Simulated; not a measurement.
Geometry (Å), basis def2-TZVP:
```xyz
2

O      0.02121    -0.05774    -0.67488
O     -0.07975     0.06845     0.65669
```

Output of a run of the program:

```
WARN dft: RAYON_NUM_THREADS=1 ignored (pool sized by the plan → 1); use --threads N
Functional definition: B3LYP
integrals: 0.01 GiB planned
302 factors; their error is unknown
mean field: 0.13 GiB planned
mean field evaluation 1: about -4090.5789 eV, gradient 2.4e1 eV
mean field evaluation 2: about -4090.3229 eV, gradient 2.6e1 eV
mean field evaluation 4: about -4092.5063 eV, gradient 3.8e-1 eV
mean field evaluation 8: about -4092.5137 eV, gradient 2.4e-3 eV
mean field -4092.51371504 eV, -150.3971050222 hartree, gradient 4.2e-5 eV, S^2 0.754983; 0 other end points of the search recorded, 0 dependent functions left out
the calculation of the forces begins
reference -4092.51383809 eV, -150.3971095445 hartree; 9, 8 occupied and 53, 54 virtual orbitals, 302 factors
relax step   1: F+E_penalty+E_count = -4092.52610561 eV  Δ(F+E_penalty+E_count) = +0.000e0 eV  max|allowed force component| = 2.510e-1 eV/Å  Δτ_max = 0.0000 Å  (27 SCF iters, accepted)
these checks for a lower state are left out or cut short: starts, cluster_reference, orbital_swaps, neighbouring_geometries, increment
integrals: 0.01 GiB planned
302 factors; their error is unknown
mean field: 0.13 GiB planned
mean field evaluation 16: about -4092.5073 eV, gradient 2.7e-1 eV
mean field -4092.51433880 eV, -150.3971279450 hartree, gradient 2.4e-5 eV, S^2 0.755005; 0 other end points of the search recorded, 0 dependent functions left out
the calculation of the forces begins
reference -4092.51446195 eV, -150.3971324708 hartree; 9, 8 occupied and 53, 54 virtual orbitals, 302 factors
relax step   2: F+E_penalty+E_count = -4092.52672949 eV  Δ(F+E_penalty+E_count) = -6.239e-4 eV  max|allowed force component| = 1.056e-1 eV/Å  Δτ_max = 0.0017 Å  (29 SCF iters, accepted)
these checks for a lower state are left out or cut short: starts, cluster_reference, orbital_swaps, neighbouring_geometries, increment
integrals: 0.01 GiB planned
302 factors; their error is unknown
mean field: 0.13 GiB planned
mean field -4092.51447526 eV, -150.3971329598 hartree, gradient 2.4e-5 eV, S^2 0.755020; 0 other end points of the search recorded, 0 dependent functions left out
the calculation of the forces begins
reference -4092.51459848 eV, -150.3971374881 hartree; 9, 8 occupied and 53, 54 virtual orbitals, 302 factors
relax step   3: F+E_penalty+E_count = -4092.52686606 eV  Δ(F+E_penalty+E_count) = -1.366e-4 eV  max|allowed force component| = 1.425e-3 eV/Å  Δτ_max = 0.0013 Å  (30 SCF iters, accepted)
integrals: 0.01 GiB planned
302 factors; their error is unknown
mean field: 0.13 GiB planned
mean field evaluation 32: about -4092.5077 eV, gradient 1.5e-1 eV
mean field -4092.51447526 eV, -150.3971329598 hartree, gradient 2.4e-5 eV, S^2 0.755020; 1 other end points of the search recorded, 0 dependent functions left out
the calculation of the forces begins
reference -4092.51459848 eV, -150.3971374881 hartree; 9, 8 occupied and 53, 54 virtual orbitals, 302 factors
Total energy: -4092.52698928 eV, -150.3975928416 hartree
Atom 0 at     0.021433    -0.058028    -0.677869 Å, force     0.000108    -0.000135    -0.001425 eV/Å
Atom 1 at    -0.079979     0.068729     0.659681 Å, force    -0.000108     0.000135     0.001425 eV/Å
Dipole moment:    -0.000000    -0.000000    -0.000000 e Å
```

Q: Write an input that produces this run.

A: One answer among several that fit: 
Input:
```yaml
crystal:
  periodic: [false, false, false]
  atoms:
    - {symbol: O, position_ang: [0.02120650, -0.05774481, -0.67488197]}
    - {symbol: O, position_ang: [-0.07975288, 0.06844614, 0.65669391]}
basis:
  gaussian:
    orbitals: def2-TZVP
hamiltonian:
  xc: b3lyp
  dispersion: d3bj
total_charge: -1
magnetization: {spin_polarized: true, initial_magnetization: 1}
relax: {f_tol: 0.002, max_steps: 150}
```
